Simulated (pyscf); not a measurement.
Structures and frequencies: ωB97X-D3(BJ)/def2-SVP in PySCF.

Problem. Estimate the classical barrier height and the reaction energy of HO–Ti(OH)(F)–F (SMILES [OH][Ti]([OH])([F])[F]) + H₂ (SMILES [H][H]) → H₂O (SMILES O) + HO–TiH(F)–F (SMILES [OH][TiH]([F])[F]) at ωB97M-D3(BJ)/def2-TZVP. The step runs on the singlet surface, breaks O–Ti, H–H and forms H–O, H–Ti; take the separated reactants as zero.

Solution. ΔE‡ = 35.4 kcal/mol, ΔE = +30.8 kcal/mol. Zero-point energy shifts the barrier by +3.3 kcal/mol. It is a four-centre exchange, with an imaginary mode of 1246i cm⁻¹. On the product side the descent ends in an adduct with a O–Ti contact, 13.5 kcal/mol under the separated species and 15.9 kcal/mol under the saddle at ωB97X-D3(BJ)/def2-TZVP. What is counted as broken (O–Ti) persists as a longer contact in the product adduct; parting that adduct is a step of its own. At the saddle there is also a short H–Ti contact that neither side keeps. One saddle was located; it need not be the lowest between these sides.
